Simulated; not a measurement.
Born–Oppenheimer molecular dynamics of CHF$_{3}$O (6 atoms, charge 0, multiplicity 1). It goes on from the last frame of an earlier run, with new velocities.

All numbers below come from RKS BHLYP/def2-SVP.

```yaml
ensemble: NVT, Langevin thermostat
time_step: 1 fs
steps_asked: 150
set_temperature: 200 K
friction: 0.01 /fs
seed: 352900
```

First frame:

```xyz
6
Properties=species:S:1:pos:R:3
O -0.285 0.210 1.034
C 0.142 -0.200 -0.152
F -0.901 -0.251 -1.025
F 0.668 -1.426 -0.023
F 1.050 0.579 -0.739
H -0.749 1.030 0.826
```

What does the run give?

The run went to its last step.

```json
{
  "steps done": "150",
  "time covered": "150 fs",
  "mean temperature over the second half": "244 K",
  "spread of the potential energy over the second half": "7.0 meV per atom",
  "mean potential energy of the second half above the start": "5.8 meV per atom"
}
```

The mean temperature of the second half is 22 % above the set value. A run of 0.15 ps of so small a system gives no equilibrium averages.

What happens to the structure?

The same pairs are bonded in the first frame and the last. Pairs count as bonded within 1.25 times the sum of covalent radii (0.12 Å more for H–H). This is one draw of velocities; another would differ in detail.

How do temperature and energy run in time?


| time (fs) | T (K) | potential energy less start (eV) |
| --- | --- | --- |
| 0 | 167 | 0.000 |
| 12 | 70 | 0.045 |
| 24 | 195 | -0.044 |
| 36 | 203 | 0.005 |
| 48 | 163 | 0.082 |
| 60 | 350 | -0.013 |
| 72 | 252 | 0.014 |
| 84 | 215 | 0.054 |
| 96 | 314 | -0.061 |
| 108 | 270 | 0.024 |
| 120 | 228 | 0.085 |
| 132 | 291 | 0.028 |
| 144 | 258 | 0.046 |

Run time: 4.9 min on 1 thread of Arm Neoverse V2, with other jobs on the host, peak memory 0.14 GiB.
